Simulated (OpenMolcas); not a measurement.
**A workflow on singlet CH2O**

Wanted: the energy (UHF/STO-3G), then a single-point energy (CASSCF(2,2)/STO-3G), then the energy (CASPT2(2,2)/STO-3G), then the energy (SC-NEVPT2(2,2)/STO-3G), then a single-point energy (MRCI(2,2)/STO-3G) of singlet CH2O. 

Program for the calculation: OpenMolcas 26.06.

1 further run of the same task is left out (for a known fault of the program).

**1. Starting point**

CH2O has 4 atoms, charge 0, and is taken as a singlet. SMILES of the parent species: `[CH2][O-]`. The shape is that of a GFN2-xTB optimisation. That shape belongs to the parent species and isn't relaxed for this state.

Bond lengths: C1–O2 1.311 Å, C1–H3 1.124 Å, C1–H4 1.124 Å. Angles: O2–C1–H3 118.5°, O2–C1–H4 118.5°, H3–C1–H4 110.3°.

**2. The energy at UHF/STO-3G (run 1)**

step1.inp

```
&GATEWAY
  BasLib
  $CurrDir
  Coord
  4
  angstrom
  C        0.036110      -0.032540      -0.180550
  O        1.007360       0.694860       0.314680
  H       -0.979250       0.436130      -0.296840
  H       -0.064230      -1.098450       0.162710
  Basis
  STO-3G
  Group
  NoSym

&SEWARD

&SCF
  UHF
  Scramble
  0.25
  PrOrbitals
  1 1
```

The basis set STO-3G is read from a file made from the Basis Set Exchange's data (not shown).

Command:

```sh
$ export MOLCAS_MEM=1860
$ pymolcas step1.inp > step1.log
```

The log of the run:

```text
--- Start Module: gateway ---
[...]
--- Stop Module: gateway /rc=_RC_ALL_IS_WELL_ ---
--- Start Module: seward ---
[...]
      Basis functions           12
--- Stop Module: seward /rc=_RC_ALL_IS_WELL_ ---
--- Start Module: scf ---
[...]
       Convergence after  33 Iterations
[...]
::    Total SCF energy                               -112.3528820210
[...]
      Total spin, S                                     0.4355280624
[...]
      Total electronic charge=   16.000000
      Total            charge=   -0.000000
[...]
      Dipole Moment (debye):
      Origin of the operator (angstrom)=    0.5163    0.3351    0.0910
                   X= -1.0161E+00               Y= -6.8305E-01               Z= -2.5772E-01           Total=  1.2512E+00
      Quadrupole Moment (debye*angstrom):
[...]
--- Stop Module: scf /rc=_RC_ALL_IS_WELL_ ---
[...]
```

Wall time 2.1 s (1 thread of Arm Neoverse V1, shared host); peak memory 0.37 GiB.

**3. The energy at CASSCF(2,2)/STO-3G (run 2)**

step2.input

```
&GATEWAY
 BasLib=$CurrDir
 Coord
 4
 angstrom
 C        0.036110      -0.032540      -0.180550
 O        1.007360       0.694860       0.314680
 H       -0.979250       0.436130      -0.296840
 H       -0.064230      -1.098450       0.162710
 Basis=STO-3G
 Group=NoSym

&SEWARD

&RASSCF
 FileOrb=$CurrDir/step1.UnaOrb
 Spin=1
 Nactel=2 0 0
 Inactive=7
 Ras2=2
 OrbListing=Nothing
```

The basis set STO-3G is read from a file made from the Basis Set Exchange's data (not shown).

Command:

```sh
$ export MOLCAS_MEM=1860
$ pymolcas step2.input > step2.log
```

The log of the run:

```text
--- Start Module: gateway ---
[...]
--- Stop Module: gateway /rc=_RC_ALL_IS_WELL_ ---
--- Start Module: seward ---
[...]
      Basis functions           12
--- Stop Module: seward /rc=_RC_ALL_IS_WELL_ ---
--- Start Module: rasscf ---
[...]
      Number of active orbitals                  2
[...]
      Spin quantum number                      0.0
[...]
      Active orbitals                            2
[...]
      Number of CSFs                             3
[...]
      Number of root(s) required                 1
[...]
      Convergence after 11 iterations
[...]
      printout of CI-coefficients larger than  0.05 for root  1
      energy=    -112.395248
      conf/sym  11     Coeff  Weight
             1  20  -0.94632 0.89552
             3  02   0.32323 0.10448
      Natural orbitals and occupation numbers for root  1
      sym 1:   1.791049   0.208951
      ************************************************************************************************************************
      *                                                    Final results                                                     *
[...]
::    RASSCF root number  1 Total energy:   -112.39524780
[...]
      Total electronic charge=   16.000000
      Total            charge=   -0.000000
[...]
      Dipole Moment (debye):
      Origin of the operator (angstrom)=    0.5163    0.3351    0.0910
                   X= -1.0718E+00               Y= -7.1638E-01               Z= -2.5822E-01           Total=  1.3148E+00
      Quadrupole Moment (debye*angstrom):
[...]
--- Stop Module: rasscf /rc=_RC_ALL_IS_WELL_ ---
[...]
```

Run time: 1.6 s. Hardware: 1 thread of Arm Neoverse V1, shared host; peak memory 0.37 GiB.

**4. A single-point energy at CASPT2(2,2)/STO-3G (run 3)**

step3.input

```
&GATEWAY
  BasLib=$CurrDir
  Coord
  4
  angstrom
  C        0.036110      -0.032540      -0.180550
  O        1.007360       0.694860       0.314680
  H       -0.979250       0.436130      -0.296840
  H       -0.064230      -1.098450       0.162710
  Basis=STO-3G
  Group=NoSym

&SEWARD

&RASSCF
  FileOrb=$CurrDir/step2.RasOrb
  Spin=1
  Nactel=2 0 0
  Inactive=7
  Ras2=2
  OrbListing=Nothing

&CASPT2
  Imaginary=0.1
  Frozen=2
```

The basis set STO-3G is read from a file made from the Basis Set Exchange's data (not shown).

Command:

```sh
$ export MOLCAS_MEM=1860
$ pymolcas step3.input > step3.log
```

The log of the run:

```text
--- Start Module: gateway ---
[...]
--- Stop Module: gateway /rc=_RC_ALL_IS_WELL_ ---
[...]
      Basis functions           12
[...]
--- Start Module: rasscf ---
[...]
      Number of active orbitals                  2
[...]
      Spin quantum number                      0.0
[...]
      Active orbitals                            2
[...]
      Number of CSFs                             3
[...]
      Number of root(s) required                 1
[...]
      Convergence after  4 iterations
[...]
      printout of CI-coefficients larger than  0.05 for root  1
      energy=    -112.395248
      conf/sym  11     Coeff  Weight
             1  20  -0.94632 0.89552
             3  02   0.32323 0.10448
      Natural orbitals and occupation numbers for root  1
      sym 1:   1.791049   0.208951
      ************************************************************************************************************************
      *                                                    Final results                                                     *
[...]
::    RASSCF root number  1 Total energy:   -112.39524780
[...]
      Total electronic charge=   16.000000
      Total            charge=   -0.000000
[...]
      Dipole Moment (debye):
      Origin of the operator (angstrom)=    0.5163    0.3351    0.0910
                   X= -1.0718E+00               Y= -7.1639E-01               Z= -2.5819E-01           Total=  1.3148E+00
      Quadrupole Moment (debye*angstrom):
[...]
--- Stop Module: rasscf /rc=_RC_ALL_IS_WELL_ ---
--- Start Module: caspt2 ---
[...]
 ###    WARNING: User changed nr of frozen orbitals.                         ###
 ###############################################################################
[...]
      E2 (Variational):          -0.0698386368
      Total energy:            -112.4650864397
[...]
      Reference weight:           0.97121
[...]
::    CASPT2 Root  1     Total energy:   -112.46508644
[...]
--- Stop Module: caspt2 /rc=_RC_ALL_IS_WELL_ ---
[...]
```

Run time: 1.6 s. Hardware: 1 thread of Arm Neoverse V1, shared host; peak memory 0.37 GiB.

**5. A single-point energy at SC-NEVPT2(2,2)/STO-3G (run 4)**

step4.inp

```
&GATEWAY
  BasLib = $CurrDir
  Coord
  4
  angstrom
  C        0.036110      -0.032540      -0.180550
  O        1.007360       0.694860       0.314680
  H       -0.979250       0.436130      -0.296840
  H       -0.064230      -1.098450       0.162710
  Basis = STO-3G
  Group = NoSym

&SEWARD

&RASSCF
  FileOrb = $CurrDir/step2.RasOrb
  Spin = 1
  Nactel = 2 0 0
  Inactive = 7
  Ras2 = 2
  OrbListing = Nothing

&CASPT2
  SC-NEVPT2
  Frozen = 2
```

The basis set STO-3G is read from a file made from the Basis Set Exchange's data (not shown).

Command:

```sh
$ export MOLCAS_MEM=1860
$ pymolcas step4.inp > step4.log
```

The log of the run:

```text
--- Start Module: gateway ---
[...]
--- Stop Module: gateway /rc=_RC_ALL_IS_WELL_ ---
[...]
      Basis functions           12
[...]
--- Start Module: rasscf ---
[...]
      Number of active orbitals                  2
[...]
      Spin quantum number                      0.0
[...]
      Active orbitals                            2
[...]
      Number of CSFs                             3
[...]
      Number of root(s) required                 1
[...]
      Convergence after  4 iterations
[...]
      printout of CI-coefficients larger than  0.05 for root  1
      energy=    -112.395248
      conf/sym  11     Coeff  Weight
             1  20  -0.94632 0.89552
             3  02   0.32323 0.10448
      Natural orbitals and occupation numbers for root  1
      sym 1:   1.791049   0.208951
      ************************************************************************************************************************
      *                                                    Final results                                                     *
[...]
::    RASSCF root number  1 Total energy:   -112.39524780
[...]
      Total electronic charge=   16.000000
      Total            charge=   -0.000000
[...]
      Dipole Moment (debye):
      Origin of the operator (angstrom)=    0.5163    0.3351    0.0910
                   X= -1.0718E+00               Y= -7.1639E-01               Z= -2.5819E-01           Total=  1.3148E+00
      Quadrupole Moment (debye*angstrom):
[...]
--- Stop Module: rasscf /rc=_RC_ALL_IS_WELL_ ---
--- Start Module: caspt2 ---
[...]
 ###    WARNING: User changed nr of frozen orbitals.                         ###
 ###############################################################################
[...]
      E2 (Variational):          -0.0698998708
[...]
      E2 (Variational):          -0.0697737446
      Total energy:            -112.4650215475
[...]
      Reference weight:           0.97120
[...]
::    SC-NEVPT2 Root  1     Total energy:   -112.46502155
[...]
--- Stop Module: caspt2 /rc=_RC_ALL_IS_WELL_ ---
[...]
```

Run time: 1.6 s. Hardware: 1 thread of Arm Neoverse V1, shared host; peak memory 0.37 GiB.

**6. The energy at MRCI(2,2)/STO-3G (run 5)**

step5.input

```
>>> EXPORT MOLCAS_PRINT=2

&GATEWAY
  BASLIB=$CurrDir
  COORD
  4
  angstrom
  C        0.036110      -0.032540      -0.180550
  O        1.007360       0.694860       0.314680
  H       -0.979250       0.436130      -0.296840
  H       -0.064230      -1.098450       0.162710
  BASIS=STO-3G
  GROUP=NoSym

&SEWARD

&RASSCF
  FILEORB=$CurrDir/step2.RasOrb
  SPIN=1
  NACTEL=2 0 0
  INACTIVE=7
  RAS2=2
  ORBLISTING=Nothing

&MOTRA
  LUMORB
  FROZEN=2

&GUGA
  ELECTRONS=12
  SPIN=1
  INACTIVE=5
  ACTIVE=2
  CIALL=1

&MRCI
  SDCI
```

The basis set STO-3G is read from a file made from the Basis Set Exchange's data (not shown).

Command:

```sh
$ export MOLCAS_MEM=1860
$ pymolcas step5.input > step5.log
```

The log of the run:

```text
--- Start Module: gateway ---
[...]
--- Stop Module: gateway /rc=_RC_ALL_IS_WELL_ ---
[...]
      Basis functions           12
[...]
      Number of active orbitals                  2
[...]
      Spin quantum number                      0.0
[...]
      Active orbitals                            2
[...]
      Number of CSFs                             3
[...]
      Number of root(s) required                 1
[...]
      Convergence after  4 iterations
[...]
      printout of CI-coefficients larger than  0.05 for root  1
      energy=    -112.395248
      conf/sym  11     Coeff  Weight
             1  20  -0.94632 0.89552
             3  02   0.32323 0.10448
      Natural orbitals and occupation numbers for root  1
      sym 1:   1.791049   0.208951
      ************************************************************************************************************************
      *                                                    Final results                                                     *
[...]
::    RASSCF root number  1 Total energy:   -112.39524780
[...]
      Dipole Moment (debye):
      Origin of the operator (angstrom)=    0.5163    0.3351    0.0910
                   X= -1.0718E+00               Y= -7.1639E-01               Z= -2.5819E-01           Total=  1.3148E+00
      Quadrupole Moment (debye*angstrom):
[...]
      *** WARNING: Default frozen orbitals is overwritten by user input.
      *** Default values:   2
[...]
--- Start Module: guga ---
[...]
--- Stop Module: guga /rc=_RC_ALL_IS_WELL_ ---
--- Start Module: mrci ---
[...]
       (But an ACPF correction will be computed)
       USE THE DEFAULT ACPF G-VALUE GFAC=  0.16666666666666666
[...]
                      CI ENERGY:  -112.48600200
[...]
                ACPF CORRECTION:    -0.00408220
[...]
      Total electronic charge=   16.000000
      Total            charge=   -0.000000
[...]
     ACPF CORRECTION:     -0.00408220
[...]
  CI State   1     Total energy:   -112.48600200     QDav:     -0.00494311     QACPF:     -0.00408220
[...]
--- Stop Module: mrci /rc=_RC_ALL_IS_WELL_ ---
[...]
```

Wall time 1.7 s (1 thread of Arm Neoverse V1, shared host); peak memory 0.37 GiB.

**7. Outcome**

| quantity | value |
| --- | --- |
| run 1, UHF/STO-3G: total energy | -112.35288 Eh |
| run 1, UHF/STO-3G: dipole moment | 1.25 D |
| run 1, UHF/STO-3G: HOMO energy | -9.40 eV |
| run 1, UHF/STO-3G: LUMO energy | 7.79 eV |
| run 1, UHF/STO-3G: HOMO–LUMO gap | 17.19 eV |
| run 1, UHF/STO-3G: ⟨S²⟩ | 0.625 |
| run 2, CASSCF(2,2)/STO-3G: total energy | -112.39525 Eh |
| run 2, CASSCF(2,2)/STO-3G: dipole moment (CASSCF density) | 1.31 D |
| run 3, CASPT2(2,2)/STO-3G: total energy | -112.46509 Eh |
| run 3, CASPT2(2,2)/STO-3G: dipole moment (CASSCF density) | 1.31 D |
| run 4, SC-NEVPT2(2,2)/STO-3G: total energy | -112.46502 Eh |
| run 4, SC-NEVPT2(2,2)/STO-3G: dipole moment (CASSCF density) | 1.31 D |
| run 5, MRCI(2,2)/STO-3G: total energy | -112.48600 Eh |
| run 5, MRCI(2,2)/STO-3G: dipole moment (CASSCF density) | 1.31 D |

⟨S²⟩ (run 1, UHF/STO-3G) is 0.63 where a pure singlet has 0.00: the reference is spin-contaminated. Mulliken charges (run 1, UHF/STO-3G) run from -0.14 on O2 to +0.05 on H3. Mulliken charges (run 4, SC-NEVPT2(2,2)/STO-3G) of the CASSCF density run from -0.14 on O2 to +0.05 on H3; they depend strongly on the basis. Mulliken charges (run 5, MRCI(2,2)/STO-3G) of the CASSCF density run from -0.14 on O2 to +0.05 on H3; they depend strongly on the basis.
